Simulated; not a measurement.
BFH2O (`OBF`). Total charge 0; spin multiplicity 1.

```xyz
5

O     0.279    0.824    0.501
B    -0.344   -0.206   -0.097
F     0.359   -1.123   -0.759
H     1.236    0.809    0.392
H    -1.530   -0.304   -0.036
```

(1) List the harmonic frequencies (cm⁻¹, unscaled) at PBE0-D4/def2-TZVP. (Best estimate.)

(2) Is this a minimum?

(3) Give the ideal-gas thermochemistry at 298.15 K and 1 bar (rigid rotor, harmonic oscillator; point group Cs, symmetry number 1).

(4) And at 400, 500, 600, 800 and 1000 K?

## Answers

(1) The program gave: 497, 638, 921, 986, 1087, 1217, 1442, 2681, 3854.

(2) Yes, all 9 modes are real.

(3) Zero-point energy 79.7 kJ/mol; H(298) − E = 90.9 kJ/mol; entropy 252.9 J/(mol·K), of which translation 157.1, rotation 89.9, vibration 5.9; G(298) − E = 15.5 kJ/mol.

(4) 
```csv
T (K),H − E (kJ/mol),S (J/mol/K),G − E (kJ/mol)
400,96.4,268.5,-11.0
500,102.6,282.2,-38.6
600,109.4,294.7,-67.4
800,124.7,316.6,-128.6
1000,141.3,335.2,-193.8
```

Wall-clock times of runs on this molecule (5 atoms): PBE0-D4/def2-TZVP relaxation, 15 s; PBE0-D4/def2-TZVP vibrational analysis, 33 s. They ran on 2 threads (processor not recorded). The program was a development build.
